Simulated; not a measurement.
Born–Oppenheimer molecular dynamics of CH$_{2}$ClFO$_{2}$ (7 atoms, charge 0, multiplicity 1). It starts from a relaxed structure.

Level of theory: RKS B3LYP-D4/6-31G* in the program.

```
ensemble        : NVT, Langevin thermostat
time step       : 1 fs
steps asked     : 150
set temperature : 500 K
friction        : 0.05 /fs
seed            : 675302
```

Frames 5 fs apart, positions in Å, forces in eV/Å.

Velocities at 70.0 fs (Å/ps):

```
O 3.69 2.74 7.29
C 8.89 -4.44 6.05
O 12.46 -4.43 1.84
F -0.28 2.69 -0.65
Cl -1.57 -3.78 1.82
H 18.77 -5.59 -13.90
H -15.78 6.89 16.83
```

```xyz
7
Properties=species:S:1:pos:R:3:forces:R:3 time_fs=70.0 energy_less_start_eV=0.396 T=440
O -0.959 0.226 0.657 -0.44 1.49 1.36
C -0.053 -0.092 -0.304 0.92 1.87 1.58
O 1.245 -0.237 0.070 1.21 0.87 0.44
F -0.431 -1.254 -0.719 -1.47 -1.97 -2.20
Cl -0.021 1.380 -1.460 -0.03 -0.77 -0.41
H -0.878 1.181 0.966 0.16 -1.57 -0.69
H 1.384 -1.106 0.490 -0.35 0.08 -0.09
7
Properties=species:S:1:pos:R:3:forces:R:3 time_fs=75.0 energy_less_start_eV=0.248 T=461
O -0.941 0.238 0.689 0.67 -1.38 -0.20
C -0.008 -0.103 -0.277 -0.55 1.40 0.44
O 1.304 -0.260 0.077 -0.39 0.58 0.19
F -0.443 -1.262 -0.746 -0.47 -0.51 -1.11
Cl -0.032 1.362 -1.457 0.21 -0.86 -0.20
H -0.765 1.142 0.912 0.10 1.21 0.53
H 1.287 -1.110 0.535 0.44 -0.43 0.34
7
Properties=species:S:1:pos:R:3:forces:R:3 time_fs=80.0 energy_less_start_eV=0.275 T=546
O -0.920 0.250 0.713 1.76 0.99 -0.15
C 0.023 -0.085 -0.267 -1.08 -0.55 0.08
O 1.340 -0.299 0.102 -1.12 -0.46 0.53
F -0.459 -1.260 -0.792 0.28 0.87 -0.16
Cl -0.043 1.337 -1.448 0.52 -0.70 -0.20
H -0.696 1.212 0.866 -0.65 -1.11 0.36
H 1.291 -1.171 0.591 0.29 0.96 -0.48
7
Properties=species:S:1:pos:R:3:forces:R:3 time_fs=85.0 energy_less_start_eV=0.286 T=627
O -0.885 0.262 0.720 1.01 -0.14 0.10
C 0.025 -0.074 -0.255 -0.32 -1.70 -0.46
O 1.355 -0.344 0.120 -1.44 2.46 -1.29
F -0.485 -1.238 -0.839 0.54 1.18 0.45
Cl -0.035 1.297 -1.442 0.69 -0.24 -0.39
H -0.715 1.213 0.828 -0.38 0.07 0.61
H 1.324 -1.149 0.604 -0.09 -1.62 0.98
7
Properties=species:S:1:pos:R:3:forces:R:3 time_fs=90.0 energy_less_start_eV=0.229 T=704
O -0.842 0.268 0.728 -0.30 -0.25 1.28
C 0.036 -0.084 -0.247 -0.61 -0.25 -0.59
O 1.339 -0.349 0.111 -0.44 -1.06 0.86
F -0.517 -1.191 -0.861 0.44 0.41 0.58
Cl -0.012 1.254 -1.446 0.70 0.33 -0.64
H -0.818 1.218 0.984 0.41 -0.73 -0.46
H 1.341 -1.192 0.683 -0.20 1.54 -1.03
7
Properties=species:S:1:pos:R:3:forces:R:3 time_fs=95.0 energy_less_start_eV=0.327 T=534
O -0.804 0.286 0.758 -0.92 -0.74 1.49
C 0.029 -0.091 -0.252 -0.42 1.29 -0.05
O 1.319 -0.358 0.100 0.02 1.62 -1.11
F -0.539 -1.152 -0.861 -0.09 -0.67 0.41
Cl 0.016 1.209 -1.451 0.55 1.01 -1.03
H -0.873 1.217 1.077 0.84 -0.77 -0.99
H 1.303 -1.131 0.627 0.02 -1.74 1.26
7
Properties=species:S:1:pos:R:3:forces:R:3 time_fs=100.0 energy_less_start_eV=0.373 T=425
O -0.765 0.310 0.795 -1.15 -3.40 0.52
C 0.000 -0.071 -0.253 0.45 0.32 0.29
O 1.280 -0.376 0.069 1.19 -1.22 1.41
F -0.542 -1.125 -0.875 -1.05 -1.08 0.32
Cl 0.038 1.186 -1.443 0.36 1.81 -1.48
H -0.784 1.205 1.038 0.46 2.25 0.03
H 1.288 -1.140 0.734 -0.26 1.33 -1.10
7
Properties=species:S:1:pos:R:3:forces:R:3 time_fs=105.0 energy_less_start_eV=0.547 T=415
O -0.746 0.291 0.843 -0.68 3.20 0.59
C -0.028 -0.056 -0.251 1.31 -1.42 0.69
O 1.250 -0.391 0.044 2.05 0.70 -0.03
F -0.539 -1.112 -0.874 -1.85 -1.51 -0.06
Cl 0.056 1.168 -1.436 0.09 2.43 -1.77
H -0.641 1.337 0.905 -0.43 -3.08 0.15
H 1.323 -1.049 0.740 -0.50 -0.31 0.43
7
Properties=species:S:1:pos:R:3:forces:R:3 time_fs=110.0 energy_less_start_eV=0.586 T=284
O -0.736 0.303 0.886 -0.95 -3.38 -0.32
C -0.036 -0.059 -0.210 1.39 -2.26 -1.29
O 1.250 -0.408 0.031 1.62 -0.10 1.36
F -0.541 -1.130 -0.871 -1.74 -0.59 0.54
Cl 0.085 1.172 -1.445 -0.20 1.76 -0.92
H -0.583 1.196 0.831 0.03 4.22 0.96
H 1.270 -1.056 0.770 -0.15 0.34 -0.33
7
Properties=species:S:1:pos:R:3:forces:R:3 time_fs=115.0 energy_less_start_eV=0.448 T=478
O -0.725 0.300 0.931 0.12 2.23 -1.21
C -0.029 -0.100 -0.214 1.12 0.51 -0.39
O 1.264 -0.424 0.042 0.68 -0.82 1.94
F -0.542 -1.152 -0.873 -1.62 -0.36 0.69
Cl 0.107 1.197 -1.461 -0.34 0.76 -0.19
H -0.631 1.348 0.949 -0.29 -3.03 0.07
H 1.210 -1.026 0.843 0.33 0.71 -0.91
7
Properties=species:S:1:pos:R:3:forces:R:3 time_fs=120.0 energy_less_start_eV=0.305 T=735
O -0.735 0.303 0.951 0.17 -2.66 -1.99
C -0.003 -0.112 -0.216 0.14 0.90 0.10
O 1.283 -0.440 0.090 -0.04 0.82 -0.96
F -0.568 -1.178 -0.865 -0.59 0.76 1.21
Cl 0.115 1.214 -1.481 -0.23 -0.05 0.39
H -0.650 1.234 1.116 0.39 1.10 -0.25
H 1.215 -0.921 0.899 0.16 -0.87 1.49
7
Properties=species:S:1:pos:R:3:forces:R:3 time_fs=125.0 energy_less_start_eV=0.311 T=704
O -0.726 0.269 0.935 0.45 1.13 -0.76
C 0.030 -0.093 -0.211 -0.68 -0.59 0.36
O 1.293 -0.469 0.144 -0.22 -0.47 1.91
F -0.606 -1.166 -0.842 0.26 1.23 1.12
Cl 0.102 1.216 -1.489 0.11 -0.19 0.54
H -0.543 1.231 1.222 -0.12 -1.92 -0.94
H 1.202 -0.835 1.107 0.19 0.82 -2.24
```

Of the whole run (150 fs, mean temperature of the second half 573 K): The mean temperature of the second half is 15 % above the set value. A run of 0.15 ps of so small a system gives no equilibrium averages.

Run time: 4.8 min on 1 thread of Arm Neoverse V2, with other jobs on the host, peak memory 0.14 GiB.
